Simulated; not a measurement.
Input file for the program: R-B3LYP/def2-TZVPPD on C2H2 (SMILES C#C). Files ending in .json are basis or fitting sets from the Basis Set Exchange.

Input:
```yaml
crystal:
  periodic: [false, false, false]
  atoms:
    - {symbol: C, position_ang: [0.95295818, 0.06320279, 3.63338236]}
    - {symbol: C, position_ang: [-0.22600442, 0.02948742, 3.83619811]}
    - {symbol: H, position_ang: [1.99913003, 0.09351394, 3.44982888]}
    - {symbol: H, position_ang: [-1.27326366, -0.00010401, 4.01365927]}
basis:
  gaussian:
    orbitals: def2-TZVPPD.json
hamiltonian:
  xc: {name: B3LYP}
scf: {lower_state_search: off}
```

Question: What total energy does the run end on?

Answer: -77.3658 hartree.
